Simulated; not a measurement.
Wurtzite BeO, treated with G0W0@HSE06 (plane waves, hard PAW, contour deformation).

The cell has the measured lattice parameters. Conventional cell: a = 2.6980 Å, b = 2.6980 Å, c = 4.3800 Å, α = 90.00°, β = 90.00°, γ = 120.00°.

One run with a 12×12×6 mesh, response cutoff 100 eV and 115 empty bands, not extrapolated in mesh or basis; no spin–orbit coupling.

Highest filled and lowest empty level by k point (fractions of the reciprocal vectors of the cell (-1.349 -2.337 0.000) (-1.349 2.337 0.000) (0.000 0.000 4.380) Å; eV from the valence maximum of each method):

```
k                   HSE06 filled  HSE06 empty  QP filled  QP empty
------------------  ------------  -----------  ---------  --------
0 0 0                       0.00         9.49       0.00     10.89
0 0.0833 0                 -0.07         9.78          ?         ?
0 -0.5 0.333               -1.54        10.74          ?         ?
0.0833 0.25 0.333          -1.09        11.42          ?         ?
0.0833 0.417 0.167         -1.34        11.37          ?         ?
0.167 0.333 -0.5           -1.52        12.00          ?         ?
0.25 0.333 -0.5            -1.41        12.84          ?         ?
0.333 0.333 0.333          -1.63        12.45          ?         ?
```

Fill in the missing entries.


- 0 0.0833 0, QP filled: -0.07
- 0 0.0833 0, QP empty: 11.22
- 0 -0.5 0.333, QP filled: -1.70
- 0 -0.5 0.333, QP empty: 12.07
- 0.0833 0.25 0.333, QP filled: -1.21
- 0.0833 0.25 0.333, QP empty: 12.90
- 0.0833 0.417 0.167, QP filled: -1.48
- 0.0833 0.417 0.167, QP empty: 12.77
- 0.167 0.333 -0.5, QP filled: -1.67
- 0.167 0.333 -0.5, QP empty: 13.46
- 0.25 0.333 -0.5, QP filled: -1.56
- 0.25 0.333 -0.5, QP empty: 14.35
- 0.333 0.333 0.333, QP filled: -1.80
- 0.333 0.333 0.333, QP empty: 13.85

Note: GW on a hybrid start was not checked against another program; cell and atoms aren't relaxed at this level.

The program is a code for electronic structure.
